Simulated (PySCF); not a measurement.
**BH3O− (SMILES [BH2-]O): U-wB97X-V/STO-3G**

Aim: the energy change on altering one bond length of BH3O− at U-wB97X-V/STO-3G, from 2 runs. 

Program for the calculation: PySCF 2.14.0.

8 further runs of the same task are left out: 8 set aside as unsound or not needed.

## Step 1: The molecule

BH3O−: 5 atoms, total charge -1, spin state doublet. SMILES: `[BH2-]O`. The coordinates come from a GFN2-xTB relaxation.

Bond lengths: B1–O2 1.527 Å, B1–H3 1.267 Å, B1–H4 1.267 Å, O2–H5 0.963 Å. Angles: B1–O2–H5 108.2°, O2–B1–H3 111.7°, O2–B1–H4 111.8°, H3–B1–H4 109.5°.

## Step 2: The energy at U-wB97X-V/STO-3G

Input file run.py:

```python
from pyscf import gto, dft

mol = gto.Mole()
mol.atom = [
    ('B', (-0.558550, -0.234200, 0.180320)),
    ('O', (0.255120, 1.054670, 0.280220)),
    ('H', (0.033680, -1.207330, 0.735040)),
    ('H', (-0.823360, -0.530130, -1.022660)),
    ('H', (1.093110, 0.916990, -0.172930)),
]
mol.charge = -1
mol.spin = 1
mol.max_memory = 1860
mol.verbose = 3
mol.basis = 'sto-3g'
mol.build()

mf = dft.UKS(mol, xc='wb97x-v')
mf.conv_tol = 1e-10
mf.nlcgrids.level = 1
mf.grids.level = 5
mf.kernel()
if not mf.converged:
    mf = mf.newton().run(mf.mo_coeff, mf.mo_occ)

energy = mf.e_tot
print('Final energy', energy)
```

Started as:

```console
OMP_NUM_THREADS=1 python run.py
```

The log of the run:

```text
converged SCF energy = -100.267270844489  <S^2> = 0.75161758  2S+1 = 2.0016169
Final energy -100.26727084448856
```

Run time: 13 s. Hardware: 1 thread of Intel Xeon 6975P-C (Granite Rapids), shared host; peak memory 0.18 GiB.

## Step 3: The distorted shape at the same level

Input file run.py:

```python
from pyscf import gto, dft

system = gto.Mole()
system.atom = '''
B     -1.269214     0.933537    -0.485333
O     -0.455544     2.222407    -0.385433
H      0.033680    -1.207330     0.735040
H     -1.534024     0.637607    -1.688313
H      0.382446     2.084727    -0.838583
'''
system.basis = 'sto-3g'
system.charge = -1
system.verbose = 4
system.spin = 1
system.max_memory = 1860
system.build()

calc0 = dft.UKS(system, xc='wb97x-v')
calc0.conv_tol = 1e-10
calc0.grids.level = 5
calc0.nlcgrids.level = 1
calc0.kernel()
if not calc0.converged:
    calc0 = calc0.newton().run(calc0.mo_coeff, calc0.mo_occ)

etot = calc0.e_tot
print(f'total energy: {etot:.8f} hartree')
```

Started as:

```console
OMP_NUM_THREADS=1 python run.py
```

The log of the run:

```text
PySCF version 2.14.0

[... 126 lines left out ...]
converged SCF energy = -100.079073266218  <S^2> = 0.9556585  2S+1 = 2.1960496
total energy: -100.07907327 hartree
```

Run time: 19 s. Hardware: 1 thread of Intel Xeon 6975P-C (Granite Rapids), shared host; peak memory 0.18 GiB.

## Step 4: Results

Level: U-wB97X-V/STO-3G.

```
                                                         quantity          value
                                        first shape: total energy  -100.26727 Eh
                  first shape: HOMO energy (highest over α and β)        4.83 eV
                   first shape: LUMO energy (lowest over α and β)       15.51 eV
                                                first shape: ⟨S²⟩          0.752
                                    distorted shape: total energy  -100.07907 Eh
              distorted shape: HOMO energy (highest over α and β)        4.75 eV
               distorted shape: LUMO energy (lowest over α and β)       12.00 eV
                                            distorted shape: ⟨S²⟩          0.956
energy change with the B1–H3 bond stretched from 1.267 to 2.787 Å       5.121 eV
```

In words: With the B1–H3 bond stretched from 1.267 to 2.787 Å the energy rises by 5.12 eV (494 kJ/mol). The first shape isn't relaxed at this level, so the change isn't measured from a minimum. The minimal basis adds a large error of its own. The HOMO (first shape) lies at positive energy, 4.83 eV; only total energies tell whether the electron is bound. ⟨S²⟩ (distorted shape) is 0.96 where a pure doublet has 0.75: the reference is spin-contaminated. The HOMO (distorted shape) lies at positive energy, 4.75 eV; only total energies tell whether the electron is bound.
